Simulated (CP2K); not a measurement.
**Two attempts at C6H12 (trans-3-Methyl-2-pentene)**

Aim: a single-point energy of C6H12 (trans-3-Methyl-2-pentene) at AM1.

The calculation is run with CP2K 2026.2.

4 further runs of the same task are left out: 1 that didn't finish, 3 set aside as unsound or not needed.

### 1 The molecule

The species is C6H12 (18 atoms), meant as a singlet with charge 0. As SMILES, `C/C=C(\C)CC`. The coordinates come from a GFN2-xTB relaxation. This is one conformer, not always the lowest.

Some bond lengths: C1–C2 1.497 Å, C2–C3 1.328 Å, C3–C4 1.502 Å, C3–C5 1.503 Å, C5–C6 1.530 Å, C1–H7 1.091 Å, C1–H8 1.089 Å, C1–H9 1.087 Å, C2–H10 1.081 Å, C4–H11 1.086 Å, C4–H12 1.090 Å, C4–H13 1.089 Å, C5–H14 1.093 Å, C5–H15 1.092 Å, C6–H16 1.088 Å, C6–H17 1.088 Å. Some angles: C1–C2–C3 124.3°, C2–C3–C4 121.7°, C2–C3–C5 121.7°, C4–C3–C5 116.6°, C3–C5–C6 111.3°, C1–C2–H10 116.3°, C3–C2–H10 119.4°, C2–C1–H7 110.5°, C2–C1–H8 110.9°, C2–C1–H9 110.9°.

### 2 The input as first written

Contents of molecule.xyz:

```xyz
18

C      2.185940     0.330380     1.182740
C      0.978640     0.825360     0.449390
C      0.165480     0.052320    -0.261220
C      0.392490    -1.427180    -0.385810
C     -1.042370     0.608920    -0.962380
C     -2.332130     0.226180    -0.234250
H      2.972700     0.050640     0.480260
H      1.947210    -0.552850     1.774140
H      2.578140     1.097080     1.845300
H      0.786440     1.887830     0.506650
H     -0.361810    -1.887120    -1.017920
H      0.363240    -1.906120     0.592420
H      1.372770    -1.625780    -0.817640
H     -1.079680     0.225090    -1.985270
H     -0.970650     1.697010    -1.012290
H     -3.196670     0.636670    -0.751360
H     -2.317330     0.615890     0.781330
H     -2.442410    -0.854330    -0.184090
```

Contents of job.inp:

```
&GLOBAL
   PROJECT_NAME job
   RUN_TYPE ENERGY
   PRINT_LEVEL MEDIUM
&END GLOBAL
&FORCE_EVAL
   METHOD QS
   &DFT
      CHARGE 1
      &QS
         METHOD AM1
         EPS_DEFAULT 1.0E-10
         &SE
            &COULOMB
               CUTOFF [angstrom] 50
               RC_RANGE [angstrom] 0
            &END COULOMB
            &EXCHANGE
               CUTOFF [angstrom] 50
               RC_RANGE [angstrom] 0
            &END EXCHANGE
         &END SE
      &END QS
      &POISSON
         PERIODIC NONE
         POISSON_SOLVER ANALYTIC
      &END POISSON
      &SCF
         SCF_GUESS ATOMIC
         EPS_SCF 1.0E-07
         MAX_SCF 100
         ADDED_MOS 4
         &DIAGONALIZATION
            ALGORITHM STANDARD
         &END DIAGONALIZATION
         &MIXING
            METHOD DIRECT_P_MIXING
            ALPHA 0.4
         &END MIXING
      &END SCF
      &PRINT
         &MOMENTS
            PERIODIC F
            REFERENCE COM
            MAX_MOMENT 1
         &END MOMENTS
         &MO ON
            ENERGIES T
            OCCUPATION_NUMBERS T
            NDIGITS 6
            &EACH
               QS_SCF 0
            &END EACH
            ADD_LAST NUMERIC
         &END MO
         &HIRSHFELD OFF
         &END HIRSHFELD
      &END PRINT
   &END DFT
   &SUBSYS
      &CELL
         ABC 16.2 13.8 13.8
         PERIODIC NONE
      &END CELL
      &TOPOLOGY
         COORD_FILE_NAME molecule.xyz
         COORD_FILE_FORMAT XYZ
         &CENTER_COORDINATES
         &END CENTER_COORDINATES
      &END TOPOLOGY
   &END SUBSYS
&END FORCE_EVAL
```

Started as:

```
$ OMP_NUM_THREADS=1 cp2k.psmp -i job.inp -o job.out
```

The log of the run:

```text
CP2K| version string:                                       CP2K version 2026.2
 CP2K| Input file name                                                   job.inp

 GLOBAL| Basis set file name                                           BASIS_SET
 GLOBAL| Potential file name                                           POTENTIAL
 GLOBAL| Coordinate file name                                       molecule.xyz
 GLOBAL| Method name                                                        CP2K
 GLOBAL| Project name                                                        job
 GLOBAL| Run type                                                         ENERGY
 GLOBAL| FFT library                                                       FFTW3
 GLOBAL| Diagonalization library                                       ScaLAPACK
 GLOBAL| Global print level                                               MEDIUM
 GLOBAL| Total number of message passing processes                             1
 GLOBAL| Number of threads for this process                                    1
 GLOBAL| CPU model name                                                  UNKNOWN

 CELL| Volume [angstrom^3]:                                          3085.128000
 CELL| Vector a [angstrom]:      16.200     0.000     0.000   |a| =    16.200000
 CELL| Vector b [angstrom]:       0.000    13.800     0.000   |b| =    13.800000
 CELL| Vector c [angstrom]:       0.000     0.000    13.800   |c| =    13.800000
 CELL| Angle (b,c), alpha [degree]:                                    90.000000
 CELL| Angle (a,c), beta  [degree]:                                    90.000000
 CELL| Angle (a,b), gamma [degree]:                                    90.000000
 CELL| Numerically orthorhombic:                                             YES
 CELL| Periodicity                                                          NONE

 GENERATE|  Preliminary Number of Bonds generated:                             0
 GENERATE|  Achieved consistency in connectivity generation.

                                   2008 - 2015

 SEMIEMPIRICAL|                             Coulomb Integral cutoff/taper values
 SEMIEMPIRICAL| Cutoff [a.u.]                                             94.486
 SEMIEMPIRICAL| Taper  [a.u.]                                             94.486
 SEMIEMPIRICAL| Range  [a.u.]                                              0.000

 SEMIEMPIRICAL|                            Exchange Integral cutoff/taper values
 SEMIEMPIRICAL| Cutoff [a.u.]                                             94.486
 SEMIEMPIRICAL| Taper  [a.u.]                                             94.486
 SEMIEMPIRICAL| Range  [a.u.]                                              0.000

 *******************************************************************************
 *   ___                                                                       *
 *  /   \                                                                      *
 * [ABORT]                                                                     *
 *  \___/            Use the LSD option for an odd number of electrons         *
 *    |                                                                        *
 *  O/|                                                                        *
 * /| |                                                                        *
 * / \                                                   qs_environment.F:2033 *
 *******************************************************************************

 ===== Routine Calling Stack =====

            2 qs_init_subsys
            1 CP2K

Program received signal SIGABRT: Process abort signal.

Backtrace for this error:
#0  0x4512c60df957 in ???
#1  0x4512e6994cac in __pthread_kill_implementation
#2  0x4512e693bfb7 in raise
#3  0x4512e6925d37 in abort
#4  0x4512c67b2d83 in ???
#5  0x4512c67b4297 in ???
#6  0x4512c67b4497 in ???
#7  0x4512c6382323 in ???
#8  0x4512c6385af3 in ???
#9  0x4512c618546f in ???
#10  0x4512c6a66783 in ???
#11  0x4512c6a69d0b in ???
#12  0x4512c6180db3 in ???
#13  0x4512c617ef13 in ???
#14  0x4512e6926573 in __libc_start_call_main
#15  0x4512e6926657 in __libc_start_main_impl
#16  0x4512c617f06f in ???
#17  0xffffffffffffffff in ???
```

Run time: 0.2 s. Hardware: 1 thread of Arm Neoverse V1, shared host.

### 3 Reading the log

The job broke off with an error.

The log says `\___/            Use the LSD option for an odd number of electrons`. Cause: the electron count doesn't fit the spin or reference typed: an even count needs an odd multiplicity, an odd count an even one. To mend it: charge 0 in place of 1. That is the species meant; for the charge typed, the multiplicity would have to change.

### 4 The mended input

molecule.xyz is that of step 2.

Contents of run.inp:

```
&GLOBAL
  PROJECT_NAME run
  RUN_TYPE ENERGY
  PRINT_LEVEL MEDIUM
&END GLOBAL

&FORCE_EVAL
  METHOD QS
  &DFT
    # Quickstep
    &QS
      METHOD AM1
      EPS_DEFAULT 1.0E-10
      &SE
        &COULOMB
          CUTOFF [angstrom] 50
          RC_RANGE [angstrom] 0
        &END COULOMB
        &EXCHANGE
          CUTOFF [angstrom] 50
          RC_RANGE [angstrom] 0
        &END EXCHANGE
      &END SE
    &END QS
    # no periodic images
    &POISSON
      PERIODIC NONE
      POISSON_SOLVER ANALYTIC
    &END POISSON
    &SCF
      SCF_GUESS ATOMIC
      EPS_SCF 1.0E-07
      MAX_SCF 100
      ADDED_MOS 4
      &DIAGONALIZATION
        ALGORITHM STANDARD
      &END DIAGONALIZATION
      &MIXING
        METHOD DIRECT_P_MIXING
        ALPHA 0.4
      &END MIXING
    &END SCF
    # extra output
    &PRINT
      &MOMENTS
        PERIODIC F
        REFERENCE COM
        MAX_MOMENT 1
      &END MOMENTS
      &MO ON
        ENERGIES T
        OCCUPATION_NUMBERS T
        NDIGITS 6
        &EACH
          QS_SCF 0
        &END EACH
        ADD_LAST NUMERIC
      &END MO
      &HIRSHFELD OFF
      &END HIRSHFELD
    &END PRINT
  &END DFT
  &SUBSYS
    # box in angstrom
    &CELL
      ABC 16.2 13.8 13.8
      PERIODIC NONE
    &END CELL
    &TOPOLOGY
      COORD_FILE_NAME molecule.xyz
      COORD_FILE_FORMAT XYZ
      &CENTER_COORDINATES
      &END CENTER_COORDINATES
    &END TOPOLOGY
  &END SUBSYS
&END FORCE_EVAL
```

Started as:

```
$ OMP_NUM_THREADS=1 cp2k.psmp -i run.inp > run.out 2>&1
```

The log of the run:

```text
CP2K| version string:                                       CP2K version 2026.2
[...]
 GLOBAL| Method name                                                        CP2K
[...]
 GLOBAL| Run type                                                         ENERGY
[...]
                             - Atoms:                                         18
[...]
                             - Spherical basis functions:                     36
[...]
 Number of electrons:                                                         36
[...]
     1 P_Mix/Diag. 0.40E+00    0.0     0.84954623       -22.8103865510 -2.28E+01
[...]
    16 DIIS/Diag.  0.54E-07    0.0     0.00000007       -34.3124116739 -1.99E-13
  *** SCF run converged in    16 steps ***
  Core-core repulsion energy [eV]:                           3193.82633389172543
  Core Hamiltonian energy [eV]:                             -1406.91603507700665
  Two-electron integral energy [eV]:                        -5441.19700783587996
  Electronic energy [eV]:                                   -4127.51453899494663
  Total energy [eV]:                                         -933.68820510322109
  Atomic reference energy [eV]:                               933.22711167889906
  Heat of formation [kcal/mol]:                               -10.63306780901004
[...]
 SE_DIPOLE| Moment [Debye]          0.01259863       0.22313239      -0.00142269
 SE_DIPOLE| Derivative [a.u.]       0.00000000       0.00000000       0.00000000
 ENERGY| Total FORCE_EVAL ( QS ) energy [hartree]            -34.312411673920025
[...]
```

Run time: 0.26 s. Hardware: 1 thread of Arm Neoverse V1, shared host.

### 5 Results

At AM1:

```
         quantity           value
     total energy    -34.31241 Eh
    dipole moment          0.22 D
      HOMO energy        -9.44 eV
      LUMO energy         1.29 eV
    HOMO–LUMO gap        10.73 eV
heat of formation  -10.6 kcal/mol
```
